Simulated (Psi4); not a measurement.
**A Psi4 job on ClHOSi (SMILES O[Si]Cl)**

Wanted: a single-point energy of ClHOSi.

Program for the calculation: Psi4 1.11.

**1. Starting point**

ClHOSi has 4 atoms, charge 0, and is taken as a singlet. As SMILES, `O[Si]Cl`. The coordinates come from a PBE0-D4/def2-TZVP relaxation.

Bond lengths: O1–Si2 1.637 Å, Si2–Cl3 2.110 Å, O1–H4 0.963 Å. Angles: O1–Si2–Cl3 101.3°, Si2–O1–H4 120.4°.

**2. The run**

File run.py:

```python
import psi4

psi4.set_memory(1600000000)
psi4.set_num_threads(1)
psi4.core.set_output_file('psi4.out', False)

geom = psi4.geometry("""
0 1
O
Si 1 1.636709
Cl 2 2.110468 1 101.28075
H 1 0.962827 2 120.37708 3 -0.02597
symmetry c1
""")

psi4.set_options({
    'reference': 'uhf',
    'freeze_core': True,
    'mp2_type': 'conv',
    'docc': [22],
    'relativistic': 'x2c',
})

energy_value, wavefunction = psi4.energy('mp2/cc-pVDZ-F12', return_wfn=True)
print(f'mp2/cc-pVDZ-F12 energy: {energy_value:.10f} Eh')
```

On the command line:

```
$ python run.py
```

psi4.out:

```text
Relativistic analytic gradients are not implemented yet, re-routing to finite differences.

   => Loading Basis Set <=

    Name: CC-PVDZ-F12
    Role: ORBITAL
    Keyword: BASIS
```

The script printed:

```text
Traceback (most recent call last):
  File "run.py", line 24, in <module>
    energy_value, wavefunction = psi4.energy('mp2/cc-pVDZ-F12', return_wfn=True)
RuntimeError:
Fatal Error: Got 22 alpha electrons, expected 20.
DOCC and SOCC must specify the occupation of all electrons or none.
```

Wall time 0.97 s (1 thread of Intel Xeon 6975P-C (Granite Rapids), shared host); peak memory 0.14 GiB.

**3. What went wrong**

The input was rejected.

The telling line is `Fatal Error: Got 22 alpha electrons, expected 20.`. Cause: the orbital occupation or active space doesn't match the electron count or the lowest state. To mend it: docc at its default in place of (22).
